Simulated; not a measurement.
Input:

Input:
```yaml
crystal:
  periodic: [false, false, false]
  atoms:
    - {symbol: C, position_ang: [-0.67246682, 0.01573693, -0.02266366]}
    - {symbol: C, position_ang: [0.61858668, -0.17101379, 0.20267637]}
    - {symbol: H, position_ang: [-1.14942520, 0.65547605, -0.76887108]}
    - {symbol: H, position_ang: [1.47270601, 0.27618510, -0.31120519]}
basis:
  gaussian:
    orbitals: def2-TZVPD
hamiltonian:
  xc: {name: SVWN5}
magnetization: {spin_polarized: true, initial_magnetization: 2}
output: {forces: true}
```

Task: Predict the final energy.

Result: -76.47047 Eh (SVWN5/def2-TZVPD). The basis has 92 functions.
